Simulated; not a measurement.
One start relaxed at several levels (unnamed code in 6-31G; correlated levels with the program's default frozen cores; the program runs unrestricted): [hydrogen isocyanide]+ (intended: bonds C1–N2, N2–H3), every atom displaced at random, sigma 0.10 A.

```xyz
3

C      1.1002     0.1381    -0.0314
N     -0.2133     0.0170    -0.1741
H     -0.8869    -0.1551     0.2055
```
Charge +1, spin multiplicity 2.

FCI started from a stationary point reached with frozen-core CCSD(T)/6-31G. Bonds are judged by distance (1.2 times the sum of covalent radii, 1.32 for bridging hydrogen, 1.5 where pieces are held stiffly; atoms across a flat four-ring of two O, N, S or halogen bridges, and doubly bridged s-block atoms, are not joined).

The multiplicity alone is fixed; the levels may sit in different spatial states.

```tsv
level	first stationary point	lowering from it (kcal/mol)	final structure	point group	C–N bonds (Å)	N–H bonds (Å)	lowest mode (cm⁻¹)	rough cost (core-s, shared machine)
HF	minimum	0.0	same bonds	C∞v	1.156	1.005	671	4
r2SCAN	minimum	0.0	same bonds	C∞v	1.153	1.019	636	8
MP2	minimum	0.0	same bonds	C∞v	1.128	1.017	825	5
CCSD(T)	minimum	0.0	same bonds	C∞v	1.166	1.023	613	10
FCI	minimum	0.0	same bonds	C∞v	[?]	[?]	[?]	3000 (from a pre-relaxed start)
```

Problem. Estimate the withheld FCI entries.

Solution. 
- FCI, C–N bonds (Å): 1.170
- FCI, N–H bonds (Å): 1.024
- FCI, lowest mode (cm⁻¹): 584

HF: <S²> is 1.20 against 0.75 for a pure state, so the energy is that of a mixture of spin states.
r2SCAN: At the end point <S²> = 0.81.
MP2: <S²> of the reference determinant is 1.10 against 0.75 for a pure state, so the energy is that of a mixture of spin states.
CCSD(T): <S²> of the reference determinant is 1.24 against 0.75 for a pure state, so the energy is that of a mixture of spin states.
CCSD(T): The T1 diagnostic is 0.070, a warning sign for a single-reference method.
FCI: Full CI is exact only within this basis and frozen core, and gives the lowest state of the symmetry of its starting determinant.
